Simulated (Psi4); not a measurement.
# S2 (SMILES S=S): UB3LYP/cc-pVTZ

Aim: the vertical ionisation energy of S2 at UB3LYP/cc-pVTZ, from 2 runs. 

The calculation is run with Psi4 1.11.

10 further runs of the same task are left out: 8 that didn't finish, 2 set aside as unsound or not needed.

**1. The molecule**

S2 has 2 atoms, charge 0, and is taken as a triplet. SMILES: `S=S`. Geometry: the measured bond length.

Bond lengths: S1–S2 1.889 Å.

**2. The energy at UB3LYP/cc-pVTZ**

File run.py:

```python
import numpy as np
from ase.calculators.psi4 import Psi4
from ase import Atoms

atoms = Atoms(['S', 'S'], positions=[
    [0.000000, 0.000000, 0.000000],
    [0.000000, 0.000000, 1.889200],
])
calc = Psi4(atoms=atoms, method='b3lyp', basis='cc-pVTZ', memory='1600MB', num_threads=1, charge=0, multiplicity=3, label='calc', reference='uks')
calc.psi4.set_options({'puream': True, 'e_convergence': 1e-09, 'd_convergence': 1e-08, 'scf_type': 'pk', 'dft_radial_points': 99, 'dft_spherical_points': 590, 'maxiter': 100})
atoms.calc = calc

print(f'energy: {atoms.get_potential_energy():.6f} eV')
```

Started as:

```
python run.py
```

calc.dat:

```text
[...]
  Running in c1 symmetry.
[...]
  Nuclear repulsion =   71.707265472962106
[...]
  Multiplicity = 3
[...]
  Nalpha       = 17
  Nbeta        = 15
[...]
    Number of basis functions: 68
[...]
   @UKS iter   1:  -796.40211200687349   -1.61674e-01   4.58543e-03 ADIIS/DIIS
[...]
   @UKS iter   9:  -796.43785158404421   -2.38742e-12   2.83260e-09 DIIS
[...]
   @S^2 Observed:                2.008338103E+00
[...]
    Orbital Energies [Eh]
    ---------------------
    Alpha Occupied:
       1A    -88.943184     2A    -88.943175     3A     -7.992816
       4A     -7.992620     5A     -5.954913     6A     -5.954913
       7A     -5.954848     8A     -5.954848     9A     -5.954268
      10A     -5.953435    11A     -0.845089    12A     -0.634929
      13A     -0.402851    14A     -0.381884    15A     -0.381884
      16A     -0.248382    17A     -0.248382
    Alpha Virtual:
      18A     -0.008399    19A      0.174899    20A      0.218714
      21A      0.218714    22A      0.234712    23A      0.262335
      24A      0.262335    25A      0.280517    26A      0.291941
[...]
  @UKS Final Energy:  -796.43785158404421
   => Energetics <=
    Nuclear Repulsion Energy =             71.7072654729621064
    One-Electron Energy =               -1242.1720710953845810
    Two-Electron Energy =                 415.3858482002104893
    DFT Exchange-Correlation Energy =     -41.3588941618321400
    Empirical Dispersion Energy =           0.0000000000000000
    VV10 Nonlocal Energy =                  0.0000000000000000
    Total Energy =                       -796.4378515840442105
[...]
 Multipole Moments:
 ------------------------------------------------------------------------------------
     Multipole            Electronic (a.u.)      Nuclear  (a.u.)        Total (a.u.)
 ------------------------------------------------------------------------------------
 L = 1.  Multiply by 2.5417464519 to convert [e a0] to [Debye]
 Dipole X            :         -0.0000000            0.0000000           -0.0000000
 Dipole Y            :         -0.0000000            0.0000000           -0.0000000
 Dipole Z            :          0.0000000            0.0000000            0.0000000
 Magnitude           :                                                    0.0000000
[...]
```

On the terminal:

```text
energy: -21672.177824 eV
```

It took 12 s on 1 thread of AMD EPYC 7R43 (Zen 3), shared host; peak memory 0.66 GiB.

**3. The doublet cation: energy and gradient at UB3LYP/cc-pVTZ**

File input.json:

```json
{
  "schema_name": "qcschema_input",
  "schema_version": 1,
  "molecule": {
    "schema_name": "qcschema_molecule",
    "schema_version": 2,
    "symbols": ["S", "S"],
    "geometry": [0.0, 0.0, 0.0, 0.0, 0.0, 3.57007059],
    "molecular_charge": 1,
    "molecular_multiplicity": 2,
    "fix_symmetry": "c1",
    "fix_com": true,
    "fix_orientation": true
  },
  "driver": "gradient",
  "model": {
    "method": "b3lyp",
    "basis": "cc-pVTZ"
  },
  "keywords": {
    "reference": "uks",
    "puream": true,
    "e_convergence": 1e-09,
    "d_convergence": 1e-08,
    "scf_type": "pk",
    "dft_radial_points": 99,
    "dft_spherical_points": 590,
    "maxiter": 100,
    "scf_properties": ["MAYER_INDICES", "QUADRUPOLE", "MULLIKEN_CHARGES"]
  }
}
```

Started as:

```
psi4 --qcschema input.json -n 1 --memory 1600MB
```

stdout, shortened:

```text
[...]
  Running in c1 symmetry.
[...]
  Nuclear repulsion =   71.707265597793125
[...]
  Multiplicity = 2
[...]
  Nalpha       = 16
  Nbeta        = 15
[...]
    Number of basis functions: 68
[...]
   @UKS iter   1:  -796.07668942263501    1.63749e-01   2.81502e-03 DIIS/ADIIS
[...]
   @UKS iter   9:  -796.08457151723974   -1.25056e-12   1.56845e-09 DIIS
[...]
   @S^2 Observed:                7.545780290E-01
[...]
  @UKS Final Energy:  -796.08457151723974
   => Energetics <=
    Nuclear Repulsion Energy =             71.7072655977931248
    One-Electron Energy =               -1232.1788920399849303
    Two-Electron Energy =                 405.4618116109562038
    DFT Exchange-Correlation Energy =     -41.0747566860042639
    Empirical Dispersion Energy =           0.0000000000000000
    VV10 Nonlocal Energy =                  0.0000000000000000
    Total Energy =                       -796.0845715172399650
[...]
 Multipole Moments:
 ------------------------------------------------------------------------------------
     Multipole            Electronic (a.u.)      Nuclear  (a.u.)        Total (a.u.)
 ------------------------------------------------------------------------------------
 L = 1.  Multiply by 2.5417464519 to convert [e a0] to [Debye]
 Dipole X            :         -0.0000000            0.0000000           -0.0000000
 Dipole Y            :          0.0000000            0.0000000            0.0000000
 Dipole Z            :        -55.3360941           57.1211294            1.7850353
 Magnitude           :                                                    1.7850353
 L = 2.  Multiply by 1.3450342976 to convert [e a0^2] to [Debye ang]
 Quadrupole XX       :        -16.8271986            0.0000000          -16.8271986
 Quadrupole XY       :         -0.0147917            0.0000000           -0.0147917
[...]
  Mulliken Charges: (a.u.)
   Center  Symbol    Alpha    Beta     Spin     Total
[...]
  -Total Gradient:
     Atom            X                  Y                   Z
    ------   -----------------  -----------------  -----------------
       1        0.000000000000    -0.000000000000    -0.038233479424
       2       -0.000000000000    -0.000000000000     0.038233479428
[...]
```

The result, in JSON:

```text
{
 "driver": "gradient",
 "model": {
  "method": "b3lyp",
  "basis": "cc-pVTZ"
 },
 "success": true,
 "return_result": [1.0623581015622937e-13, -1.2017737877680901e-14, -0.038233479424257866, -3.2651998074251394e-13, -6.137581218743843e-14, 0.03823347942789457],
 "properties": {
  "calcinfo_nbasis": 68,
  "calcinfo_nmo": 68,
  "calcinfo_nalpha": 16,
  "calcinfo_nbeta": 15,
  "calcinfo_natom": 2,
  "nuclear_repulsion_energy": 71.70726559779312,
  "return_energy": -796.0845715172397,
  "return_gradient": [1.0623581015622937e-13, -1.2017737877680901e-14, -0.038233479424257866, -3.2651998074251394e-13, -6.137581218743843e-14, 0.03823347942789457],
  "scf_one_electron_energy": -1232.178892039985,
  "scf_two_electron_energy": 405.4618116109562,
  "scf_xc_energy": -41.074756686004264,
  "scf_dipole_moment": [-6.806071678823076e-16, 6.431085399917044e-15, 1.785035290016289],
  "scf_total_energy": -796.0845715172397,
  "scf_total_gradient": [1.0623581015622937e-13, -1.2017737877680901e-14, -0.038233479424257866, -3.2651998074251394e-13, -6.137581218743843e-14, 0.03823347942789457],
  "scf_iterations": 9
 }
}
```

It took 25 s on 1 thread of AMD EPYC 7R43 (Zen 3), shared host; peak memory 0.63 GiB.

**4. Summary of results**

Level: UB3LYP/cc-pVTZ.

| quantity | value |
| --- | --- |
| triplet S2: total energy | -796.43785 Eh |
| triplet S2: dipole moment | 0.00 D |
| triplet S2: HOMO energy (highest over α and β) | -6.76 eV |
| triplet S2: LUMO energy (lowest over α and β) | -3.80 eV |
| triplet S2: ⟨S²⟩ | 2.008 |
| doublet cation: total energy | -796.08457 Eh |
| doublet cation: HOMO energy (highest over α and β) | -14.33 eV |
| doublet cation: LUMO energy (lowest over α and β) | -12.48 eV |
| doublet cation: ⟨S²⟩ | 0.755 |
| doublet cation: largest force on an atom | 1.966 eV/Å |
| vertical ionisation energy (to the doublet cation) | 9.613 eV |

In words: Removing an electron at fixed nuclei costs 9.61 eV (928 kJ/mol).
